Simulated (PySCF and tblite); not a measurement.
# C3H4FN, numbered as in [N:1]#[C:2][CH2:3][CH2:4][F:5]: conformational analysis

Geometries PBE0-D3(BJ)/def2-SVP; weights from PBE0-D3(BJ)/def2-TZVP energies and GFN2-xTB thermal corrections, with symmetry numbers and mirror pairs. Conformers within 4 kcal/mol (GFN2-xTB free energy) were kept, 7 at most. GIAO shieldings: PBE0/pcSseg-2. Couplings: B3LYP/pcSseg-1 with pcJ-1 on H, F (gas phase; spin-dipole term only for pairs with B, N, F, Si or P). Couplings are for ¹⁹F, ¹H; a prime marks the second kind of pair between the same two sets of atoms. Shifts are against TMS (¹H), TMS (¹³C), CFCl3 (¹⁹F), NH3 (¹⁵N) at the same level. Codes: tblite and PySCF.

Torsions listed: C2–C3–C4–F5. Of a mirror pair one member is shown.

```tsv
conformer	shape	symmetry	E(GFN2) kcal/mol	E(DFT) kcal/mol	G(298.15 K) kcal/mol	weight %	dipole D
1	180°	Cs	0.00	0.00	0.00	58.3	2.27
2	62°	C1 (pair)	1.14	0.61	0.20	41.7	4.59
```

Weights (%) against temperature:

```tsv
T (K)	1	2	S(mix) cal/mol/K
220	66.9	33.1	1.72
260	62.0	38.0	1.84
298.15	58.3	41.7	1.92
340	55.2	44.8	1.98
380	52.8	47.2	2.02
```

Averaged shifts at 298.15 K. ¹H: 4.43 (H4, 2H), 2.48 (H3, 2H) ppm. ¹³C: 123.4 (C2), 82.2 (C4), 21.1 (C3) ppm. ¹⁹F: -236.8 (F5) ppm. ¹⁵N: 305.3 (N1) ppm.

Averaged couplings (Hz): ³J(H3,F5) 14.7, ²J(H4,F5) 52.6, ²J(H3,H3) -18.9, ³J(H3,H4) 6.9, ³J(H3,H4′) 9.6, ²J(H4,H4) -10.4. Computed couplings to fluorine can be off by tens of per cent at such levels.

Coordinates of conformer 1 (Å):

```xyz
9

N     2.409   -0.606    0.686
C     1.494   -0.103    0.189
C     0.317    0.496   -0.421
C    -0.930   -0.354   -0.215
F    -1.987    0.275   -0.808
H     0.496    0.632   -1.499
H     0.155    1.497    0.010
H    -0.799   -1.351   -0.666
H    -1.140   -0.481    0.860
```

Coordinates of conformer 2 (Å):

```xyz
9

N     2.346   -0.037    1.181
C     1.442    0.163    0.488
C     0.302    0.396   -0.390
C    -0.931   -0.403   -0.005
F    -1.358   -0.035    1.238
H     0.595    0.140   -1.422
H     0.063    1.472   -0.379
H    -1.734   -0.206   -0.735
H    -0.712   -1.483   -0.002
```

Unscaled ¹⁹F and ¹⁵N shifts at such levels can be off by tens of ppm; differences between conformers or isomers are more reliable. Shifts are unscaled: against experiment ¹³C can be off by 15 ppm or more and ¹H by 0.8 ppm.

Search and properties took 63 s on 1 thread of Arm Neoverse V2 (shared host) (rough), launched as `OMP_NUM_THREADS=1 python ens_run.py task.json out`.


¹⁵N shifts are against a computed isolated NH3 molecule, about 20 ppm from the liquid.